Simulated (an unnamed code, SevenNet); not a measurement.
# How the bulk modulus B0 of chalcopyrite AgInSe₂ moves with the method

No measured value is used here.

Problem. Put these levels in order of the bulk modulus B0 that they give for chalcopyrite AgInSe₂, smallest first: LDA (unnamed code), PBEsol (unnamed code), SevenNet-l3i5.

Solution. SevenNet-l3i5 (44.1 GPa), PBEsol (54.2 GPa), LDA (60.9 GPa)

Unless a cell is named, each level is at its own relaxed cell (SevenNet-l3i5 29.04, LDA 26.34, PBEsol 27.28 Å³/atom).

PBEsol, LDA: the bulk modulus is −V dP/dV from two relaxed cells at ±2 % in volume. PBEsol, LDA, SevenNet-l3i5: the relaxation could not lower the start's symmetry, so the cell can be a saddle point above a distorted one. Each level is taken at its own relaxed cell. The unnamed code's density-functional and Hartree–Fock values are scalar-relativistic unless marked +SOC, with PAW data made under PBE.

Machine-learned potentials (SevenNet-l3i5) are trained on DFT data: a solid inside that data is no test of them.
